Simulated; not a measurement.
The input, for the program:

```yaml
crystal:
  periodic: [false, false, false]
  atoms:
    - {symbol: H, position_ang: [-2.400570, 0.047936, 0.000000]}
    - {symbol: H, position_ang: [-1.558570, 0.047936, 0.000000]}
    - {symbol: Si, position_ang: [0.123430, 0.047936, 0.000000]}
    - {symbol: H, position_ang: [0.519864, -1.431577, 0.000000]}
basis:
  gaussian: {orbitals: def2-SVP}
magnetization: {spin_polarized: false, initial_magnetization: 1}
correlation: {active_space: {ras: {orbitals: [3, 1, 24], electrons: 7, max_holes: 3, max_particles: 3}, fixed_orbitals: true}}
accuracy: high
```

```sh
$ dft run in.yaml --threads 1 --pin off --events-out ev --progress --plain --max-ram 2393MiB
```

Problem. Roughly how long does this take on 1 thread of Intel Xeon Platinum 8375C, shared host, and how much host memory?

Solution. 2.9 s wall and 0.12 GiB.

```
572 factors; integrals over basis functions are off by at most 3.2e-9 eV
mean field evaluation 1: about -7902.3816 eV, gradient 8.8e0 eV
mean field evaluation 2: about -7902.3831 eV, gradient 8.8e0 eV
mean field evaluation 4: about -7902.8653 eV, gradient 4.6e-1 eV
mean field evaluation 8: about -7902.8673 eV, gradient 4.3e-4 eV
mean field evaluation 16: about -7902.2050 eV, gradient 1.4e-2 eV
mean field evaluation 32: about -7902.8063 eV, gradient 8.8e-1 eV
mean field -7902.86734207 eV, -290.4250180653 hartree, gradient 1.2e-8 eV, S^2 0.750000; 6 other end points of the search recorded, 0 dependent functions left out
reference -7902.86734207 eV, -290.4250180653 hartree; 9, 8 occupied and 24, 25 virtual orbitals, 572 factors
state -7906.47668892 eV, -290.5576591155 hartree
Total energy: -7906.47668892 eV, -290.5576591155 hartree
```
